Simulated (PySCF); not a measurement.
Species: C5H9P.
SMILES: `CC(C)(C)C#P`

Computed, not measured: PySCF 2.14.0, density-fitted response routines, TDDFT CAM-B3LYP/def2-SVPD, vertical, gas phase, core orbitals frozen in the response. Isolated species at its GFN2-xTB geometry, gas phase.

```json
{"state": "S1", "E (eV)": "4.30", "E (hartree)": "0.1582", "f": "0.0000", "|μ| (D)": "0.00", "symmetry": "–", "main configurations (H = HOMO, L = LUMO)": "H-1/H→L/L+1 (98%)"}
{"state": "S2", "E (eV)": "4.65", "E (hartree)": "0.1710", "f": "0.0009", "|μ| (D)": "0.22", "symmetry": "–", "main configurations (H = HOMO, L = LUMO)": "H-1/H→L/L+1 (≥88%)"}
{"state": "S3", "E (eV)": "4.65", "E (hartree)": "0.1710", "f": "0.0008", "|μ| (D)": "0.22", "symmetry": "–", "main configurations (H = HOMO, L = LUMO)": "H-1/H→L/L+1 (≥88%)"}
{"state": "S4", "E (eV)": "7.10", "E (hartree)": "0.2611", "f": "0.064", "|μ| (D)": "1.54", "symmetry": "E", "main configurations (H = HOMO, L = LUMO)": "H-1/H→L+2 (≥78%), H-1/H→L+3 (≥14%)"}
{"state": "S5", "E (eV)": "7.10", "E (hartree)": "0.2611", "f": "0.064", "|μ| (D)": "1.54", "symmetry": "E", "main configurations (H = HOMO, L = LUMO)": "H-1/H→L+2 (≥78%), H-1/H→L+3 (≥14%)"}
{"state": "S6", "E (eV)": "7.28", "E (hartree)": "0.2674", "f": "0.030", "|μ| (D)": "1.04", "symmetry": "E", "main configurations (H = HOMO, L = LUMO)": "H-2→L/L+1 (≥89%)"}
{"state": "S7", "E (eV)": "7.28", "E (hartree)": "0.2675", "f": "0.030", "|μ| (D)": "1.04", "symmetry": "E", "main configurations (H = HOMO, L = LUMO)": "H-2→L/L+1 (≥89%)"}
{"state": "S8", "E (eV)": "7.40", "E (hartree)": "0.2720", "f": "0.970", "|μ| (D)": "5.88", "symmetry": "A1", "main configurations (H = HOMO, L = LUMO)": "H-1/H→L/L+1 (≥88%)"}
```

Triplets (Tamm–Dancoff): T1 3.33 eV, H-1/H→L/L+1 (≥95%); T2 3.75 eV, H-1/H→L/L+1 (≥81%); T3 3.75 eV, H-1/H→L/L+1 (≥81%).

The lowest singlet lies at 4.30 eV (288 nm, ultraviolet) and is dark (f under 0.0005); its leading configuration is HOMO-1/HOMO→LUMO/LUMO+1 (98%). The most intense listed level is S8 at 7.40 eV (168 nm, f = 0.970), 3.10 eV above S1. It is the last of those listed, so stronger ones may follow. S2/S3, S4/S5 and S6/S7 lie within about 0.01 eV of each other in each set; the point group C3v has degenerate representations, and within a degenerate level the listed configurations can mix freely. Löwdin shares by element: HOMO (one of a set within 0.03 eV) carbon 53% or more, phosphorus 41%; LUMO (one of a set within 0.03 eV) phosphorus 53%, carbon 35% or more. Orbital energies (eV): HOMO-3 -11.26, HOMO-2 -10.79, HOMO-1 -8.62, HOMO -8.62, LUMO 0.27, LUMO+1 0.27, LUMO+2 1.23. Weighted by f, the mean energy of these states is 7.36 eV. Of the 8 states listed, 5 reach f = 0.01 and 1 stays under 0.0005. Symmetry labels in C3v follow from the direction of the transition dipole and are given only for states with f of 0.002 or more. Orbitals of the list HOMO-3 to LUMO+2 that lie within 0.01 eV of each other are written together with a slash and their weights summed (≥ marks a lower bound); for degenerate orbitals outside that list single weights are arbitrary. Only the lowest 8 singlets were computed, as vertical energies without vibronic structure.

Run time: the TDDFT CAM-B3LYP/def2-SVPD run behind this (15 atoms in its input) needed 36 s of wall time on one thread (processor not recorded).
